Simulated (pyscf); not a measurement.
Structures and frequencies: ωB97X-D3(BJ)/def2-SVP in PySCF.

Question: PBE/def2-TZVP puts the barrier of H₃C–Si:–CH₃ (SMILES C[Si]C) [singlet] + H• (SMILES [H]) → [H₂C=Si–CH₃]• (SMILES C=[Si]C) + H₂ (SMILES [H][H]) (hydrogen abstraction; doublet surface; C–H broken, H–H formed) at -1.7 kJ/mol and the reaction energy at -72.4 kJ/mol, from the separated reactants. What do r²SCAN/def2-TZVP, PBE0-D3(BJ)/def2-TZVP, ωB97M-D3(BJ)/def2-TZVP give on the same structures?

Answer: r²SCAN: ΔE‡ = -7.8 kJ/mol, ΔE = -87.9 kJ/mol; PBE0-D3(BJ): ΔE‡ = 12.9 kJ/mol, ΔE = -60.5 kJ/mol; ωB97M-D3(BJ): ΔE‡ = 30.6 kJ/mol, ΔE = -47.8 kJ/mol. PBE's barrier lies among them. Its reaction energy lies among theirs. At PBE, r²SCAN this geometry lies under the reactants; that is no barrier but a single point on another level's saddle. The same reactants have a lower exit, to H₃C–SiH•–CH₃ (no saddle found, reaction energy -286.0 kJ/mol at ωB97M-D3(BJ)/def2-TZVP, against -47.8 kJ/mol for the abstraction). H₃C–Si:–CH₃ [singlet] lies 30.9 kJ/mol over its isomer H₂C=CH–SiH₃ (electronic energy, ωB97M-D3(BJ)/def2-TZVP). [H₂C=Si–CH₃]• lies 36.7 kJ/mol over its isomer H₂C=CH–SiH₂• (electronic energy, ωB97M-D3(BJ)/def2-TZVP). This is the saddle that the search found; another between the same sides may lie lower. The angle at the transferred H is 170°.
